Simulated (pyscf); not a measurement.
H₂O + H₂N–Al(OH)–F → HO–Al(OH)–F + NH₃ (four-centre exchange; singlet surface; H–O, Al–N broken, Al–O, H–N formed). Structures and frequencies: ωB97X-D3(BJ)/def2-SVP in PySCF. Energies in kcal/mol from the separated reactants.

| level | barrier | reaction energy |
|---|---|---|
| ωB97X-D3(BJ)/def2-TZVP | (withheld) | -10.2 |
| r²SCAN/def2-TZVP | -21.5 | -11.1 |
| B3LYP-D3(BJ)/def2-TZVP | (withheld) | (withheld) |
| M06-2X/def2-TZVP | -20.8 | -10.1 |
| ωB97M-D3(BJ)/def2-TZVP | -18.3 | -10.6 |
| HF/def2-TZVP | -7.5 | -11.5 |

Fill in the missing entries.


- ωB97X-D3(BJ)/def2-TZVP, barrier: -19.3
- B3LYP-D3(BJ)/def2-TZVP, barrier: -18.6
- B3LYP-D3(BJ)/def2-TZVP, reaction energy: -10.8

On the reactant side the descent ends in an adduct with a Al–O contact, 22.9 kcal/mol under the separated species and 3.5 kcal/mol under the saddle at ωB97X-D3(BJ)/def2-TZVP. On the product side the descent ends in an adduct with a Al–N contact, 35.9 kcal/mol under the separated species and 26.7 kcal/mol under the saddle at ωB97X-D3(BJ)/def2-TZVP. At ωB97X-D3(BJ)/def2-TZVP, r²SCAN, B3LYP-D3(BJ), M06-2X, ωB97M-D3(BJ)/def2-TZVP, HF the saddle lies under the separated reactants, which points to a path from their complex (located at ωB97X-D3(BJ) alone). At ωB97X-D3(BJ)/def2-TZVP, r²SCAN, B3LYP-D3(BJ), M06-2X, ωB97M-D3(BJ) the saddle lies under the separated products, which points to a path from their complex (located at ωB97X-D3(BJ) alone). What is counted as formed (Al–O) is already present as a longer contact in the reactant adduct; forming that adduct is a step of its own. What is counted as broken (Al–N) persists as a longer contact in the product adduct; parting that adduct is a step of its own. This is the saddle that the search found; another between the same sides may lie lower.
